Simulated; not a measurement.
Input (wB97X-V/def2-TZVPD):

Input:
```yaml
crystal:
  periodic: [false, false, false]
  atoms:
    - {symbol: S, position_ang: [-0.00339682, -0.00829351, 1.17788329]}
    - {symbol: C, position_ang: [0.00170050, 1.27084117, -0.10510870]}
    - {symbol: C, position_ang: [-0.00115788, -1.20666460, -0.05900771]}
    - {symbol: C, position_ang: [0.00485736, 0.80468746, -1.38105410]}
    - {symbol: C, position_ang: [0.00306320, -0.63891180, -1.30946501]}
    - {symbol: H, position_ang: [0.00173214, 2.28649150, 0.27241401]}
    - {symbol: H, position_ang: [-0.00306457, -2.25722682, 0.20206005]}
    - {symbol: H, position_ang: [0.00490248, -1.27628193, -2.19279362]}
basis:
  gaussian:
    orbitals: def2-TZVPD
hamiltonian:
  xc: {name: wB97X-V}
total_charge: -1
output: {forces: true}
```

Output:

```
WARN dft: RAYON_NUM_THREADS=4 ignored (pool sized by the plan → 4); use --threads N
Functional definition: wB97X-V
integrals: 0.19 GiB planned
1145 factors; their error is unknown
integrals: 0.23 GiB planned
353 factors; integrals over basis functions are off by at most 3.5e-5 eV
mean field: 1.77 GiB planned
mean field evaluation 1: about -15025.8042 eV, gradient 3.7e1 eV
mean field evaluation 2: about -15023.8439 eV, gradient 4.7e1 eV
mean field evaluation 4: about -15029.6245 eV, gradient 2.1e0 eV
mean field evaluation 8: about -15029.6510 eV, gradient 1.2e-1 eV
mean field evaluation 16: about -15029.6554 eV, gradient 7.1e-4 eV
mean field -15029.65537739 eV, -552.3296476529 hartree, gradient 4.2e-5 eV, S^2 0.000000; 0 other end points of the search recorded, 0 dependent functions left out
the calculation of the forces begins
reference -15029.65537463 eV, -552.3296475512 hartree; 22, 22 occupied and 199, 199 virtual orbitals, 1145 factors
Total energy: -15029.65537463 eV, -552.3296475512 hartree
Atom 0 at    -0.003397    -0.008294     1.177883 Å, force     0.001956     0.233141    -0.591073 eV/Å
Atom 1 at     0.001700     1.270841    -0.105109 Å, force    -0.001528    -0.442602     0.361956 eV/Å
Atom 2 at    -0.001158    -1.206665    -0.059008 Å, force     0.000504     0.281866    -0.067299 eV/Å
Atom 3 at     0.004857     0.804687    -1.381054 Å, force     0.000294     0.244173    -0.008664 eV/Å
Atom 4 at     0.003063    -0.638912    -1.309465 Å, force    -0.001308    -0.274967     0.349744 eV/Å
Atom 5 at     0.001732     2.286491     0.272414 Å, force     0.000061     0.096036     0.015691 eV/Å
Atom 6 at    -0.003065    -2.257227     0.202060 Å, force    -0.000073    -0.090865    -0.009328 eV/Å
Atom 7 at     0.004902    -1.276282    -2.192794 Å, force     0.000095    -0.046782    -0.051026 eV/Å
Dipole moment:    -0.002889    -0.606151     0.772582 e Å
```
